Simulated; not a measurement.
`C/C=N/CF` and `O/C=N/CF` differ in one atom or group.

PBE0-D4/def2-TZVP geometries, multiplicity 1. Each molecule was computed in one conformer, which needn't be the lowest.

```json
{"property": "ideal-gas entropy at 298 K and 1 bar (rigid rotor, harmonic PBE0-D4/def2-TZVP) / J/(mol·K)", "`C/C=N/CF`": "317"}
{"property": "HOMO energy (B3LYP/def2-TZVPP) / eV", "`C/C=N/CF`": "-7.49"}
{"property": "HOMO energy (PBE/def2-TZVPP) / eV", "`C/C=N/CF`": "-6.22"}
{"property": "HOMO–LUMO gap (ωB97M-V/def2-TZVPP) / eV", "`C/C=N/CF`": "11.86"}
{"property": "LUMO energy (PBE/def2-TZVPP) / eV", "`C/C=N/CF`": "-1.60"}
{"property": "LUMO energy (B3LYP/def2-TZVPP) / eV", "`C/C=N/CF`": "-0.74"}
```

(1) What does the change do to each property? (Best estimate.)

## Answers

(1) Computed: 
```
                                                                                  property  `O/C=N/CF`  shift
ideal-gas entropy at 298 K and 1 bar (rigid rotor, harmonic PBE0-D4/def2-TZVP) / J/(mol·K)         302    -15
                                                       HOMO energy (B3LYP/def2-TZVPP) / eV       -7.71  -0.22
                                                         HOMO energy (PBE/def2-TZVPP) / eV       -6.55  -0.33
                                                   HOMO–LUMO gap (ωB97M-V/def2-TZVPP) / eV       12.68   0.82
                                                         LUMO energy (PBE/def2-TZVPP) / eV       -0.82   0.78
                                                       LUMO energy (B3LYP/def2-TZVPP) / eV       -0.03   0.71
```

With PBE0 the HOMO falls by 0.22 eV and the LUMO rises by 0.74 eV, so the gap widens by about 0.96 eV. PBE moves the HOMO by -0.33 eV and ωB97M-V by -0.11 eV. The zero-point energy changes by -57.3 kJ/mol with -6 modes.

B3LYP here is the variant with VWN-RPA as its local correlation; programs differ in this.

Positive LUMOs are unbound, so they and the gaps depend on the basis.

Wall times of runs on species here (9 to 11 atoms): PBE0-D4/def2-TZVPP single point (2 runs), 3.2 to 3.5 s each; B97M-V/def2-TZVPP single point (2 runs), 9 to 11 s each; wB97M-V/def2-TZVPP single point (2 runs), 12 s each; PBE0-D4/def2-TZVP relaxation (2 runs), 29 to 40 s each; PBE0-D4/def2-TZVP vibrational analysis (2 runs), 2.2 to 3.2 min each. They ran on 2 to 4 threads of Arm Neoverse V1 or Intel Xeon Platinum 8175M. The hosts were shared, and the program was a development build.
